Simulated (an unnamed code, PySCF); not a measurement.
Gas-phase reaction (SMILES): C[C@@H]1CC[C@H](C)C1 + 7 C (CH4) -> 7 CC (C2H6); bond separation energy.

Each molecule is optimised on its own at B3LYP-D3(BJ)/def2-TZVP (unnamed code), one conformer each, not searched for the lowest. Valence correlation only, unless marked. Spin-orbit coupling is left out. No relativistic terms. CBS(X,Y): correlation extrapolated as X^-3; Hartree-Fock from the larger set. The bracket is a focal-point correction in the basis named. Thermal terms are rigid-rotor harmonic-oscillator values from B3LYP-D3(BJ) frequencies (unnamed code or PySCF) at 298.15 K and 1 atm. 1 Eh = 627.5095 kcal/mol.

| species | E, RI-MP2/CBS(cc-pVTZ,cc-pVQZ)+[CCSD(T)-MP2]/cc-pVTZ (unnamed code) (Eh) | E, PBE/def2-TZVPD (unnamed code) (Eh) | H - E (Eh) |
|---|---|---|---|
| C[C@@H]1CC[C@H](C)C1 | -274.81419 | -274.88359 | 0.20500 |
| C (CH4) | -40.46125 | -40.46301 | 0.04840 |
| CC (C2H6) | -79.71807 | -79.73096 | 0.07887 |

Task: Work out ΔE and ΔH at 298.15 K at the first level, then ΔH at the second.

Result: 
1. ΔE = [7×(-79.71807)] - [(-274.81419) + 7×(-40.46125)] = 0.01645 Eh = 10.3 kcal/mol at RI-MP2/CBS(cc-pVTZ,cc-pVQZ)+[CCSD(T)-MP2]/cc-pVTZ.
2. The terms H - E add up to 0.00829 Eh, so ΔH = (0.01645 + (0.00829))×627.5095 = 15.5 kcal/mol.
3. At PBE/def2-TZVPD the same steps give ΔE = 5.0 and ΔH = 10.2 kcal/mol, a shift of -5.3 from the first level.
4. Tabulated enthalpies of formation (C[C@@H]1CC[C@H](C)C1 -32.5 kcal/mol, CRC Handbook; C (CH4) -17.8 kcal/mol, ATcT 1.112; CC (C2H6) -20.0 kcal/mol, ATcT 1.112) give ΔH = 17.1, so the errors are -1.6 and -6.9 kcal/mol; the tables hold anharmonic motion, scalar relativity, and any other conformers, which both levels lack, and core correlation, which the frozen-core level lacks. G2/97 and CRC values are older and not checked against later work.
